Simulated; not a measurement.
**Co: how much relativity matters**

Aim: hold the cell of Co and change the physics step by step: no relativity; spin-orbit coupling on.

Computed with an electronic-structure code (DFT, at the level named in each step, unless a step's input says otherwise).

### 1 The structure to begin with

Symmetry: Pm-3m, No. 221, cubic system. The conventional cell has a = 2.341 Å, b = 2.341 Å, c = 2.341 Å, α = 90.00°, β = 90.00°, γ = 90.00°. Around Co (site symmetry m-3m) lie 6 Co at 2.34 Å.

Structure file:

```
Co
1.0
     2.34125    0.00000    0.00000
     0.00000    2.34125    0.00000
     0.00000    0.00000    2.34125
Co
1
Cartesian
  0.0000 0.0000 0.0000
```

The structure (sc type) was typed from a prototype and relaxed by PAW; whether it is the ground state wasn't tested.

### 2 No relativity, LAPW

input.yaml

```yaml
crystal:
  lattice:
    - [2.3412492973, 0.0, 0.0]
    - [0.0, 2.3412492973, 0.0]
    - [0.0, 0.0, 2.3412492973]
  atoms:
    - { symbol: Co, position: [0.0, 0.0, 0.0], spin: 2.0 }
magnetization:
  spin_polarized: true
kpoints:
  mp_grid: { grid: [18, 18, 18] }
  band_path:
    path:
      - [0.0, 0.0, 0.0]
      - [0.0, 0.5, 0.0]
      - [0.5, 0.5, 0.0]
      - [0.0, 0.0, 0.0]
      - [0.5, 0.5, 0.5]
      - [0.0, 0.5, 0.0]
      - [0.5, 0.5, 0.5]
      - [0.5, 0.5, 0.0]
    npoints: 5
scf:
  occupations: { method: fermi_dirac, width: 0.05 }
hamiltonian:
  xc: pbe
  pseudopotentials:
    kind: all_electron
    lapw: { basis_error: 0.00025 }
    relativity: none
output:
  forces: true
  stress: true
  eigenvalues: true
```

### 3 Spin-orbit coupling on, LAPW

Changes to input.yaml since step 2:

```diff
@@ -8,3 +8,4 @@
 magnetization:
-  spin_polarized: true
+  noncollinear: true
+  spin_orbit: true
 kpoints:
@@ -26,6 +27,3 @@
   xc: pbe
-  pseudopotentials:
-    kind: all_electron
-    lapw: { basis_error: 0.00025 }
-    relativity: none
+  pseudopotentials: { kind: all_electron, lapw: { basis_error: 0.00025 } }
 output:
```

### 4 Spin-orbit coupling on, PAW

Changes to input.yaml since step 3:

```diff
@@ -27,3 +27,3 @@
   xc: pbe
-  pseudopotentials: { kind: all_electron, lapw: { basis_error: 0.00025 } }
+  pseudopotentials: { kind: paw_fr }
 output:
@@ -32 +32,2 @@
   eigenvalues: true
+  efg: { contact_densities: true }
```

(Steps that only read results are left out.)

**Question.** What will these runs give? Wanted: pressure, no relativity, LAPW; pressure, spin-orbit coupling on, LAPW.

As calculated:

| quantity | value |
| --- | --- |
| pressure, no relativity, LAPW | 2.05 GPa |
| pressure, spin-orbit coupling on, LAPW | -0.02 GPa |

With spin-orbit coupling, PAW lies less than 0.01 GPa from LAPW in pressure. The magnetic state is the one reached from the start moments in this cell; it needn't be the ground state.

Cost: 3 timed runs behind this needed 57 s to 11 min of wall time each, on one thread (processor not recorded). The program was a development build.
